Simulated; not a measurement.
Reaction: H2S (sulfane, SMILES S) → HS (SMILES [SH], doublet) + H (doublet) (the H-S bond breaks)
Each species at its own B3LYP-D3(BJ)/def2-TZVP minimum.

Property: bond dissociation energy (0 K, harmonic B3LYP-D3(BJ) zero-point energies), in kcal/mol. Radicals and triplets start from unrestricted determinants; spin-orbit coupling is neglected. CBS(X,Y): correlation extrapolated as X^-3, Hartree-Fock from the larger set (Q,5: extrapolated as (X+1)exp(-9√X)). A bracket is a step between two methods taken in the basis named. The functionals are non-relativistic, so their misses hold any scalar relativity. Double hybrids freeze cores in their MP2 part. 'core' is core correlation in cc-pwCVTZ (1s frozen past Ne), 'X2C' scalar relativity in cc-pVTZ-DK, both at CCSD(T). For partners of very few electrons the exact lower level stands in for a higher one.

CCSD(T)/CBS(cc-pV(Q+d)Z,cc-pV(5+d)Z) + [CCSDT(Q) - CCSD(T)]/cc-pV(5+d)Z + [CCSDTQ - CCSDT(Q)]/cc-pV(T+d)Z + core + X2C gives 90.4 kcal/mol.

**Question.** What does PBE/def2-TZVPD give here, and how do the other levels compare?

**Answer.** PBE gives 88.4 kcal/mol, 2.0 kcal/mol below it. Differences of the others: r2SCAN/def2-TZVPD -2.6; wB97M-V/def2-TZVPD -0.3; B2PLYP/def2-TZVPD -3.1; CCSD(T)/CBS(cc-pV(Q+d)Z,cc-pV(5+d)Z) + core + X2C 0.0 kcal/mol. Nearer than PBE: wB97M-V/def2-TZVPD, CCSD(T)/CBS(cc-pV(Q+d)Z,cc-pV(5+d)Z) + core + X2C.
